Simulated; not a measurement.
The input, for the program:

```yaml
crystal:
  periodic: [false, false, false]
  atoms:
    - {symbol: Ge, position_ang: [0.000000, -0.254406, 1.307346]}
    - {symbol: Si, position_ang: [0.000000, 1.579840, -0.232472]}
    - {symbol: Ge, position_ang: [0.000000, -0.398617, -1.218485]}
    - {symbol: H, position_ang: [0.000000, 3.040813, 0.073648]}
basis:
  gaussian: {orbitals: cc-pVDZ}
total_charge: 1
magnetization: {spin_polarized: false}
correlation: {method: fic_mrcisd_q, electrons: outside_noble_gas}
accuracy: high
output: {forces: true}
```

```sh
$ dft run in.yaml --threads 1 --pin off --events-out ev --progress --plain --max-ram 2393MiB
```

Problem. One thing in this input was set wrong on purpose, beside settings that are merely unusual. What is the gravest fault, and what does the program do?

Solution. Method needs an active space. How the run ends: refused.
```
Error: this correlation method needs an active space: name one as the reference
```

Cost: the CCSD(T)/cc-pVDZ run behind this (4 atoms in its input) lasted 0.03 s of wall time on one thread of Arm Neoverse V2. The host was shared, and the program was a development build.
